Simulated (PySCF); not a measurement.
Species: C2H4FNS.
SMILES with atom numbers: `[NH2:1][C:2](=[S:3])[CH2:4][F:5]` (hydrogens: H6, H7 on N1; H8, H9 on C4)

Torsions of this conformer, `[NH2:1][C:2](=[S:3])[CH2:4][F:5]`: N1–C2–C4–F5 0°, H–N1–C2–S3 179°, H–N1–C2–S3 1°.

The closed-shell ground state was solved at several levels (PySCF, density fitting, gas phase, non-relativistic). One conformer (not necessarily the lowest) at the PBE0-D3(BJ)/def2-SVP geometry, without solvent, vibrations or thermal averaging.

```tsv
level	basis functions	total energy (Eh)	HOMO (eV)	LUMO (eV)	gap (eV)	dipole (D)
PBE0/pcSseg-1	112	-630.9770	-6.42	-1.01	5.41	2.92
PBE0/def2-SVPD	142	-630.7435	-6.51	-1.23	5.28	2.98
```

(1) What might B97-2/pcSseg-2 (243 basis functions) give for the same quantities?

(2) Over all these levels, which gives the widest orbital gap and which the narrowest?

(3) How far do the dipole and the HOMO energy spread over the levels?

## Answers

(1) Total energy -631.4716 Eh, HOMO -6.22 eV, LUMO -1.19 eV, gap 5.03 eV, dipole 2.96 D.

(2) PBE0/pcSseg-1 (global hybrid, 25 % exact exchange) has the widest, 5.41 eV, and B97-2/pcSseg-2 (global hybrid, 21 % exact exchange) the narrowest, 5.03 eV. Functional and basis both differ between the two, so the spread mixes both effects.

(3) The dipole runs from 2.92 to 2.98 D (mean 2.95 D) and the HOMO from -6.51 to -6.22 eV.

Wall time of the runs with 9 atoms in the input: PBE0/pcSseg-1 NMR shielding, 7.2 s; B97-2/pcSseg-2 NMR shielding, 24 s; TDDFT PBE0/def2-SVPD, 42 s. They ran on one thread (processor not recorded). The times give a sense of scale, and aren't a controlled comparison.
